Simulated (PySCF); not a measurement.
These are PBE-D3(BJ)/def2-TZVP // TPSSh-D3(BJ)/def2-TZVP in PySCF 2.14.0 values and carry that method's errors. Isolated molecules, 0 K electronic values unless said otherwise. One relaxed conformer stands for a flexible species; it need not be the lowest. Excitations are Tamm–Dancoff values on a coarser integration grid. The basis has no diffuse functions, so Rydberg states are missing or too high.

Reference species (SMILES): `[OH+]=C` (charge +1, multiplicity 1).

| Item | Value |
|---|---|
| S1 excitation (TDA) | 5.84 eV |
| HOMO | -16.86 eV |

Changed species: `[H]/[O+]=C\CC` (C–C–C–O torsion 110°) (X = ethyl, proton added; the reference has X = H, proton added).

### Question
Give the shifts of the S1 excitation (TDA) and HOMO.

### Answer
the S1 excitation (TDA) drops by 1.04 eV, to 4.80 eV; the HOMO goes up by 2.66 eV, to -14.20 eV.
